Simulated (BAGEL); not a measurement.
# Si2H6O ((H3Si)2O), step by step, part 2 of 2

BAGEL 1.2.2. The steps go on from the part before.

### Step 4. Energy and forces at B3LYP/cc-pVTZ (density fitting with tzvpp-jkfit, property dipole) (run 3)

File job.json:

```json
{ "bagel": [

{
  "title": "molecule",
  "basis": "cc-pvtz.json",
  "df_basis": "tzvpp-jkfit",
  "angstrom": "true",
  "geometry": [
    { "atom": "Si", "xyz": [   -0.974510,   -1.097380,    0.662100 ] },
    { "atom": "H", "xyz": [   -0.984020,   -0.794810,    2.092580 ] },
    { "atom": "H", "xyz": [   -0.501750,   -2.450980,    0.385540 ] },
    { "atom": "H", "xyz": [   -2.272350,   -0.828580,    0.044600 ] },
    { "atom": "O", "xyz": [    0.104270,   -0.108300,   -0.024930 ] },
    { "atom": "Si", "xyz": [    0.983540,    1.088910,   -0.664450 ] },
    { "atom": "H", "xyz": [    2.282690,    0.498130,   -0.975550 ] },
    { "atom": "H", "xyz": [    0.280650,    1.548380,   -1.861200 ] },
    { "atom": "H", "xyz": [    1.081470,    2.144640,    0.341300 ] }
  ]
},
{
  "title": "force",
  "method": [
    {
      "title": "ks",
      "xc_func": "b3lyp"
    }
  ]
}

]}
```

The basis set cc-pVTZ is read from a file made from the Basis Set Exchange's data (not shown).

Launch:

```
$ BAGEL_NUM_THREADS=1 BAGEL job.json > job.out
```

Log:

```text
* using 1 threads per process

  ===============================================================
  ===============================================================

  *** Geometry ***

  { "atom" : "Si", "xyz" : [     -1.841557,     -2.073748,      1.251188 ] },
  { "atom" : "H", "xyz" : [     -1.859528,     -1.501973,      3.954403 ] },
  { "atom" : "H", "xyz" : [     -0.948170,     -4.631681,      0.728565 ] },
  { "atom" : "H", "xyz" : [     -4.294119,     -1.565789,      0.084282 ] },
  { "atom" : "O", "xyz" : [      0.197042,     -0.204657,     -0.047111 ] },
  { "atom" : "Si", "xyz" : [      1.858621,      2.057742,     -1.255629 ] },
  { "atom" : "H", "xyz" : [      4.313659,      0.941329,     -1.843522 ] },
  { "atom" : "H", "xyz" : [      0.530352,      2.926014,     -3.517158 ] },
  { "atom" : "H", "xyz" : [      2.043682,      4.052782,      0.644964 ] },

  Number of auxiliary basis functions:      441

  Since a DF basis is specified, we compute 2- and 3-index integrals:
    o Being stored without compression. Storage requirement is 0.117 GB

  Number of basis functions:      182
  Number of electrons      :       42

    * METHOD: MOLECULE                             0.73

  The gradients will be computed analytically.

  *** Kohn-Sham DFT ***

    * Removing 14690 points whose weight is below 1.00e-10
    * Grid points: 119464

  === Nuclear Repulsion ===
   159.9739380444

       - DIIS with orbital gradients will be used.

  === KS iteration (b3lyp / cc-pvtz.json) ===
      0       -605.36118789          0.08167016           1.80
      1       -582.24914120          0.22025880           1.65
      2       -618.66872931          0.12635290           1.78
      3       -638.92393016          0.07239440           1.65
      4       -650.31963767          0.08123732           1.50
      5       -654.46187668          0.05456437           1.55
      6       -657.16687127          0.02692919           1.54
      7       -657.94935510          0.00522370           1.64
      8       -657.94739812          0.00574052           1.69
      9       -657.98220099          0.00031035           1.52
     10       -657.98229102          0.00009130           1.45
     11       -657.98230045          0.00001334           1.29
     12       -657.98230066          0.00000175           1.55
     13       -657.98230066          0.00000046           1.64
     14       -657.98230066          0.00000011           1.54
     15       -657.98230066          0.00000003           1.78
     16       -657.98230066          0.00000001           1.97
     17       -657.98230066          0.00000000           1.93
    * SCF iteration converged.

    * Permanent dipole moment:
           (    0.036135,    -0.041067,    -0.007862) a.u.

  * Nuclear energy gradient

    o Atom   0
        x         -0.0032554014
        y         -0.0027870517
        z          0.0018340054
    o Atom   1
        x          0.0037528510
        y          0.0022206046
        z         -0.0087098731
    o Atom   2
        x          0.0021307751
        y          0.0101555996
        z         -0.0015431233
    o Atom   3
        x          0.0094245337
        y          0.0022822170
        z          0.0005818680
    o Atom   4
        x         -0.0015165844
        y          0.0013258728
        z          0.0004087232
    o Atom   5
        x          0.0024938072
        y          0.0040733084
        z         -0.0017047431
    o Atom   6
        x         -0.0093219285
        y         -0.0022758812
        z          0.0040563842
    o Atom   7
        x         -0.0000276933
        y         -0.0061078788
        z          0.0076577778
    o Atom   8
        x         -0.0036779169
        y         -0.0088947411
        z         -0.0025877269
  * Gradient computed with                             23.65

    * METHOD: FORCE                               56.15

  ===============================================================
```

It took 58 s on 1 thread of AMD EPYC (Zen 3), shared host; peak memory 2.2 GiB.

### Step 5. Energy and forces at B3LYP/cc-pV(T+d)Z (density fitting with tzvpp-jkfit, property dipole) (run 4)

File dft.json:

```json
{ "bagel" : [

{
  "title" : "molecule",
  "basis" : "cc-pv_t+d_z.json",
  "df_basis" : "tzvpp-jkfit",
  "angstrom" : true,
  "geometry" : [
    { "atom" : "Si", "xyz" : [      -0.974510,      -1.097380,       0.662100 ] },
    { "atom" : "H", "xyz" : [      -0.984020,      -0.794810,       2.092580 ] },
    { "atom" : "H", "xyz" : [      -0.501750,      -2.450980,       0.385540 ] },
    { "atom" : "H", "xyz" : [      -2.272350,      -0.828580,       0.044600 ] },
    { "atom" : "O", "xyz" : [       0.104270,      -0.108300,      -0.024930 ] },
    { "atom" : "Si", "xyz" : [       0.983540,       1.088910,      -0.664450 ] },
    { "atom" : "H", "xyz" : [       2.282690,       0.498130,      -0.975550 ] },
    { "atom" : "H", "xyz" : [       0.280650,       1.548380,      -1.861200 ] },
    { "atom" : "H", "xyz" : [       1.081470,       2.144640,       0.341300 ] }
  ]
},

{
  "title" : "force",
  "method" : [
    {
      "title" : "ks",
      "xc_func" : "b3lyp"
    }
  ]
}

]}
```

The basis set cc-pV(T+d)Z is read from a file made from the Basis Set Exchange's data (not shown).

Launch:

```
$ BAGEL_NUM_THREADS=1 BAGEL dft.json > dft.out
```

Log:

```text
* using 1 threads per process

  ===============================================================
  ===============================================================

  *** Geometry ***

  { "atom" : "Si", "xyz" : [     -1.841557,     -2.073748,      1.251188 ] },
  { "atom" : "H", "xyz" : [     -1.859528,     -1.501973,      3.954403 ] },
  { "atom" : "H", "xyz" : [     -0.948170,     -4.631681,      0.728565 ] },
  { "atom" : "H", "xyz" : [     -4.294119,     -1.565789,      0.084282 ] },
  { "atom" : "O", "xyz" : [      0.197042,     -0.204657,     -0.047111 ] },
  { "atom" : "Si", "xyz" : [      1.858621,      2.057742,     -1.255629 ] },
  { "atom" : "H", "xyz" : [      4.313659,      0.941329,     -1.843522 ] },
  { "atom" : "H", "xyz" : [      0.530352,      2.926014,     -3.517158 ] },
  { "atom" : "H", "xyz" : [      2.043682,      4.052782,      0.644964 ] },

  Number of auxiliary basis functions:      441

  Since a DF basis is specified, we compute 2- and 3-index integrals:
    o Being stored without compression. Storage requirement is 0.130 GB

  Number of basis functions:      192
  Number of electrons      :       42

    * METHOD: MOLECULE                             0.66

  The gradients will be computed analytically.

  *** Kohn-Sham DFT ***

    * Removing 14690 points whose weight is below 1.00e-10
    * Grid points: 119464

  === Nuclear Repulsion ===
   159.9739380444

       - DIIS with orbital gradients will be used.

  === KS iteration (b3lyp / cc-pv_t+d_z.json) ===
      0       -584.95499660          0.13390162           1.70
      1       -516.67974782          0.18551540           1.91
      2       -611.61890421          0.12057647           1.95
      3       -650.42250568          0.07956953           1.83
      4       -656.73959618          0.02871265           1.84
      5       -657.80880953          0.01236588           2.07
      6       -657.98359697          0.00286319           1.63
      7       -657.99212931          0.00109473           1.77
      8       -657.99355853          0.00025561           2.02
      9       -657.99364245          0.00001239           2.46
     10       -657.99364262          0.00000456           2.05
     11       -657.99364264          0.00000082           1.89
     12       -657.99364265          0.00000013           2.02
     13       -657.99364265          0.00000002           1.87
     14       -657.99364265          0.00000001           1.94
     15       -657.99364265          0.00000000           1.91
    * SCF iteration converged.

    * Permanent dipole moment:
           (    0.035739,    -0.040671,    -0.007769) a.u.

  * Nuclear energy gradient

    o Atom   0
        x         -0.0064914628
        y         -0.0056732094
        z          0.0038796028
    o Atom   1
        x          0.0037210780
        y          0.0024849866
        z         -0.0073773800
    o Atom   2
        x          0.0025597095
        y          0.0088891714
        z         -0.0017922481
    o Atom   3
        x          0.0082032818
        y          0.0025105769
        z          0.0000258390
    o Atom   4
        x         -0.0007012031
        y          0.0004904779
        z          0.0002105591
    o Atom   5
        x          0.0050559803
        y          0.0076509933
        z         -0.0035883614
    o Atom   6
        x         -0.0081112000
        y         -0.0028115594
        z          0.0037608328
    o Atom   7
        x         -0.0006631405
        y         -0.0056581096
        z          0.0065422276
    o Atom   8
        x         -0.0035700937
        y         -0.0078916309
        z         -0.0016678753
  * Gradient computed with                             24.15

    * METHOD: FORCE                               57.82

  ===============================================================
```

It took 59 s on 1 thread of AMD EPYC (Zen 3), shared host; peak memory 2.3 GiB.

### Step 6. All runs side by side

```
run                                                                  level  energy (Eh)  dipole moment (D)  largest force (eV/Å)  wall time
  1      B3LYP/cc-pVDZ (density fitting with tzvpp-jkfit, property dipole)  -657.897471               0.17                 0.756       34 s
  2  B3LYP/cc-pV(D+d)Z (density fitting with tzvpp-jkfit, property dipole)  -657.922121               0.17                 0.641       30 s
  3      B3LYP/cc-pVTZ (density fitting with tzvpp-jkfit, property dipole)  -657.982301               0.14                 0.539       58 s
  4  B3LYP/cc-pV(T+d)Z (density fitting with tzvpp-jkfit, property dipole)  -657.993643               0.14                 0.506       59 s
```

Convergence of the total energy of singlet Si2H6O with the basis set, against the last point:

```
  basis set  from the last (mEh)  wall time
    cc-pVDZ              +96.171       34 s
cc-pV(D+d)Z              +71.522       30 s
    cc-pVTZ              +11.342       58 s
cc-pV(T+d)Z               +0.000       59 s
```

Convergence of the dipole moment of singlet Si2H6O with the basis set, against the last point:

```
  basis set  from the last (D)  wall time
    cc-pVDZ            +0.0312       34 s
cc-pV(D+d)Z            +0.0287       30 s
    cc-pVTZ            +0.0014       58 s
cc-pV(T+d)Z            +0.0000       59 s
```

### Step 7. Summary of results

This closing draws on all 2 parts.

```
                                          quantity          value
            run 4, B3LYP/cc-pV(T+d)Z: total energy  -657.99364 Eh
           run 4, B3LYP/cc-pV(T+d)Z: dipole moment         0.14 D
run 4, B3LYP/cc-pV(T+d)Z: largest force on an atom     0.506 eV/Å
```

**Reading.** The dipole moment (its size) runs from 0.14 D (B3LYP/cc-pV(T+d)Z) to 0.17 D (B3LYP/cc-pVDZ). All runs together took 3 min, the longest 59 s.
